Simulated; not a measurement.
A run for the program: U-CCSD(T)/6-31G on H3Si (SMILES [SiH3]), 2S+1 = 2, a point of a bond scan (R = 2.002 Å).

Input:
```yaml
crystal:
  periodic: [false, false, false]
  atoms:
    - {symbol: Si, position_ang: [-0.00039066, 0.00003853, 0.08029000]}
    - {symbol: H, position_ang: [-0.77522184, 1.73899996, -0.53854762]}
    - {symbol: H, position_ang: [1.40562591, -0.14536868, -0.36778657]}
    - {symbol: H, position_ang: [-0.82581695, -1.14332879, -0.37816514]}
basis:
  gaussian:
    orbitals: 6-31G
magnetization: {spin_polarized: true, initial_magnetization: 1}
correlation: {method: ccsd_t, electrons: outside_noble_gas}
scf: {omitted_lower_state_checks: [cluster_reference]}
```

The log:

```
WARN dft: RAYON_NUM_THREADS=1 ignored (pool sized by the plan → 1); use --threads N
Functional definition: HF
these checks for a lower state are left out or cut short: cluster_reference
integrals: 0.00 GiB planned
236 factors; integrals over basis functions are off by at most 2.0e-4 eV
mean field: 0.04 GiB planned
mean field evaluation 1: about -7905.0763 eV, gradient 5.1e0 eV
mean field evaluation 2: about -7905.0768 eV, gradient 5.1e0 eV
mean field evaluation 4: about -7905.4726 eV, gradient 5.1e-1 eV
mean field evaluation 8: about -7905.4870 eV, gradient 2.0e-4 eV
mean field evaluation 16: about -7905.4246 eV, gradient 5.9e-1 eV
mean field -7905.48725183 eV, -290.5212979731 hartree, gradient 2.7e-6 eV, S^2 0.762427; 2 other end points of the search recorded, 0 dependent functions left out
5 core orbitals not correlated
reference -7905.48725183 eV, -290.5212979731 hartree; 4, 3 occupied and 10, 11 virtual orbitals, 236 factors
second order -1.45396001 eV of doubles, -0.00000000 eV of singles
coupled cluster: 0.04 GiB planned
cycle   1  -1.86951788 eV  change   -4.2e-1 eV  update   6.4e-2
cycle   2  -2.12464041 eV  change   -2.6e-1 eV  update   3.1e-2
cycle   3  -2.13500087 eV  change   -1.0e-2 eV  update   8.3e-3
cycle   4  -2.13998560 eV  change   -5.0e-3 eV  update   3.9e-3
cycle   5  -2.13930234 eV  change    6.8e-4 eV  update   1.6e-3
cycle   6  -2.13993018 eV  change   -6.3e-4 eV  update   7.1e-4
cycle   7  -2.14049173 eV  change   -5.6e-4 eV  update   3.2e-4
cycle   8  -2.14016076 eV  change    3.3e-4 eV  update   1.7e-4
cycle   9  -2.14024013 eV  change   -7.9e-5 eV  update   6.4e-5
cycle  10  -2.14026437 eV  change   -2.4e-5 eV  update   2.2e-5
cycle  11  -2.14027606 eV  change   -1.2e-5 eV  update   1.0e-5
cycle  12  -2.14026943 eV  change    6.6e-6 eV  update   4.2e-6
coupled cluster: 0.04 GiB planned
perturbative correction -0.03084074 eV, -0.0011333763 hartree
Total energy: -7907.65836200 eV, -290.6010848003 hartree
Checks for a lower state left out: cluster_reference
```

The run converged.

Cost: very roughly 0.7 core-seconds.
